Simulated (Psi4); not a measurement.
# CH3AlN− ([Al(CN)H3]-): MN15/cc-pV(T+d)Z (sweep point 4)

What is the vertical ionisation energy of CH3AlN− ([Al(CN)H3]-) at MN15/cc-pV(T+d)Z (sweep point 4)? Input form: a Python script.

The results are computed with Psi4 1.11.

## 1. The system as given

CH3AlN−: 6 atoms, total charge -1, spin state singlet. As SMILES, `[H][Al-]([H])([H])[C]#N`. The shape comes from GFN2-xTB, which is rough for such elements, and wasn't checked as a minimum.

Bond lengths: Al1–C2 2.026 Å, C2–N3 1.159 Å, Al1–H4 1.614 Å, Al1–H5 1.616 Å, Al1–H6 1.614 Å. Angles: Al1–C2–N3 178.7°, C2–Al1–H4 107.8°, C2–Al1–H5 108.1°, C2–Al1–H6 107.8°, H4–Al1–H5 111.0°, H4–Al1–H6 111.0°, H5–Al1–H6 111.0°.

## 2. The energy at MN15/cc-pV(T+d)Z (sweep point 4)

The input, ch3aln.py:

```python
import psi4

psi4.set_memory('1600 MB')
psi4.set_num_threads(1)
psi4.core.set_output_file('run.log', False)

mol = psi4.geometry("""
-1 1
Al    -0.006940     0.007910    -0.620420
C      0.003570    -0.008410     1.405440
N      0.029370    -0.033690     2.563760
H      1.527250     0.022600    -1.121070
H     -0.786890     1.336660    -1.107190
H     -0.766370    -1.325080    -1.120530
symmetry c1
""")

psi4.set_options({
    'puream': True,
    'scf_type': 'pk',
    'dft_radial_points': 99,
    'dft_spherical_points': 590,
})

E = psi4.energy("mn15/cc-pV(T+d)Z", molecule=mol)
print(f'total energy {E:.8f} hartree = {E * 27.211386:.5f} eV')
for k, v in sorted(psi4.core.scalar_variables().items()):
    print(f'{k:45s} {v:18.10f}')
```

Command:

```
python ch3aln.py
```

run.log:

```text
[...]
  Running in c1 symmetry.
[...]
  Nuclear repulsion =   74.064801638187475
[...]
  Multiplicity = 1
[...]
  Nalpha       = 15
  Nbeta        = 15
[...]
    Number of basis functions: 141
[...]
   @RKS iter   1:  -336.80709897071438   -8.99927e-01   4.02039e-03 ADIIS/DIIS
[...]
   @RKS iter   8:  -336.97183639638331   -1.82600e-08   1.72862e-07 DIIS
[...]
    Orbital Energies [Eh]
    ---------------------
    Doubly Occupied:
       1A    -55.084021     2A    -13.914340     3A     -9.873612
       4A     -3.844372     5A     -2.532482     6A     -2.530485
       7A     -2.530475     8A     -0.752074     9A     -0.339800
      10A     -0.247644    11A     -0.206045    12A     -0.206020
      13A     -0.192203    14A     -0.137607    15A     -0.137499
[...]
  @RKS Final Energy:  -336.97183639638331
   => Energetics <=
    Nuclear Repulsion Energy =             74.0648016381874754
    One-Electron Energy =                -617.2431112380666036
    Two-Electron Energy =                 224.5338726862964052
    DFT Exchange-Correlation Energy =     -18.3273994828004980
    Empirical Dispersion Energy =           0.0000000000000000
    VV10 Nonlocal Energy =                  0.0000000000000000
    Total Energy =                       -336.9718363963833099
[...]
 Multipole Moments:
 ------------------------------------------------------------------------------------
     Multipole            Electronic (a.u.)      Nuclear  (a.u.)        Total (a.u.)
 ------------------------------------------------------------------------------------
 L = 1.  Multiply by 2.5417464519 to convert [e a0] to [Debye]
 Dipole X            :          0.0227150           -0.0261192           -0.0034042
 Dipole Y            :         -0.0353178            0.0357196            0.0004017
 Dipole Z            :          4.0764520           -3.6686402            0.4078118
 Magnitude           :                                                    0.4078262
[...]
```

On the terminal:

```text
total energy -336.97183640 hartree = -9169.47071 eV
CURRENT ENERGY                                   -336.9718363964
CURRENT REFERENCE ENERGY                         -336.9718363964
DD SOLVATION ENERGY                                 0.0000000000
DFT FUNCTIONAL TOTAL ENERGY                      -336.9718363964
DFT TOTAL ENERGY                                 -336.9718363964
DFT VV10 ENERGY                                     0.0000000000
DFT XC ENERGY                                     -18.3273994828
GRID ELECTRONS ALPHA                               15.0000000071
GRID ELECTRONS BETA                                15.0000000071
GRID ELECTRONS TOTAL                               30.0000000142
NUCLEAR REPULSION ENERGY                           74.0648016382
ONE-ELECTRON ENERGY                              -617.2431112381
PCM POLARIZATION ENERGY                             0.0000000000
PE ENERGY                                           0.0000000000
SCF ITERATION ENERGY                             -336.9718363964
SCF ITERATIONS                                      8.0000000000
SCF TOTAL ENERGY                                 -336.9718363964
TWO-ELECTRON ENERGY                               224.5338726863
XC GRID RADIAL POINTS                              99.0000000000
XC GRID SPHERICAL POINTS                          590.0000000000
XC GRID TOTAL POINTS                           336396.0000000000
```

It took 42 s on 1 thread of AMD EPYC 9R14 (Zen 4), shared host; peak memory 1.3 GiB.

## 3. Doublet neutral CH3AlN

The input, calc.py:

```python
import psi4

psi4.set_memory(1600000000)
psi4.set_num_threads(1)
psi4.core.set_output_file('ch3aln.out', False)

geom = psi4.geometry("""
0 2
Al    -0.006940     0.007910    -0.620420
C      0.003570    -0.008410     1.405440
N      0.029370    -0.033690     2.563760
H      1.527250     0.022600    -1.121070
H     -0.786890     1.336660    -1.107190
H     -0.766370    -1.325080    -1.120530
symmetry c1
""")

options = {'basis': 'cc-pV(T+d)Z', 'reference': 'uks', 'puream': True, 'scf_type': 'pk', 'dft_radial_points': 99, 'dft_spherical_points': 590, 'maxiter': 150}
psi4.set_options(options)

energy_value = psi4.energy("MN15", molecule=geom)
print(f'total energy {energy_value:.8f} hartree = {energy_value * 27.211386:.5f} eV')
```

Command:

```
python calc.py
```

ch3aln.out:

```text
[...]
  Running in c1 symmetry.
[...]
  Nuclear repulsion =   74.064801638187475
[...]
  Multiplicity = 2
[...]
  Nalpha       = 15
  Nbeta        = 14
[...]
    Number of basis functions: 141
[...]
   @UKS iter   1:  -336.62178611707839   -7.14614e-01   3.88859e-03 DIIS/ADIIS
[...]
   @UKS iter  15:  -336.76945593267362   -3.53858e-07   5.72485e-07 DIIS
[...]
   @S^2 Observed:                7.595106052E-01
[...]
    Orbital Energies [Eh]
    ---------------------
    Alpha Occupied:
       1A    -55.340081     2A    -14.114576     3A    -10.067238
       4A     -4.098382     5A     -2.788541     6A     -2.784609
       7A     -2.783074     8A     -0.947454     9A     -0.562329
      10A     -0.479809    11A     -0.426635    12A     -0.399534
      13A     -0.397977    14A     -0.388568    15A     -0.370448
    Alpha Virtual:
      16A      0.005368    17A      0.012102    18A      0.023147
      19A      0.078264    20A      0.080209    21A      0.091367
      22A      0.136029    23A      0.159864    24A      0.170486
      25A      0.178028    26A      0.212454    27A      0.227518
[...]
  @UKS Final Energy:  -336.76945593267362
   => Energetics <=
    Nuclear Repulsion Energy =             74.0648016381874754
    One-Electron Energy =                -610.6605761033256385
    Two-Electron Energy =                 217.9771594180054706
    DFT Exchange-Correlation Energy =     -18.1508408855408163
    Empirical Dispersion Energy =           0.0000000000000000
    VV10 Nonlocal Energy =                  0.0000000000000000
    Total Energy =                       -336.7694559326735089
[...]
 Multipole Moments:
 ------------------------------------------------------------------------------------
     Multipole            Electronic (a.u.)      Nuclear  (a.u.)        Total (a.u.)
 ------------------------------------------------------------------------------------
 L = 1.  Multiply by 2.5417464519 to convert [e a0] to [Debye]
 Dipole X            :         -0.2242951           -0.0261192           -0.2504143
 Dipole Y            :          0.3864836            0.0357196            0.4222032
 Dipole Z            :          2.1307761           -3.6686402           -1.5378641
 Magnitude           :                                                    1.6143076
[...]
```

The script printed:

```text
total energy -336.76945593 hartree = -9163.96366 eV
```

Wall time 1.8 min (1 thread of AMD EPYC 9R14 (Zen 4), shared host); peak memory 1.3 GiB.

## 4. Results

Level: MN15/cc-pV(T+d)Z (sweep point 4).

| quantity | value |
| --- | --- |
| singlet CH3AlN−: total energy | -336.97184 Eh |
| singlet CH3AlN−: HOMO energy | -3.74 eV |
| singlet CH3AlN−: LUMO energy | 5.65 eV |
| singlet CH3AlN−: HOMO–LUMO gap (to an unbound level, set by the basis) | 9.39 eV |
| doublet neutral CH3AlN: total energy | -336.76946 Eh |
| doublet neutral CH3AlN: dipole moment | 4.10 D |
| doublet neutral CH3AlN: HOMO energy (highest over α and β) | -9.44 eV |
| doublet neutral CH3AlN: LUMO energy (lowest over α and β) | -7.22 eV |
| doublet neutral CH3AlN: ⟨S²⟩ | 0.760 |
| vertical detachment energy (to the doublet neutral) | 5.507 eV |

In words: The vertical ionisation energy comes to 5.51 eV (531 kJ/mol). The negative HOMO energy of the first species, 3.74 eV, lies 1.77 eV below that difference.
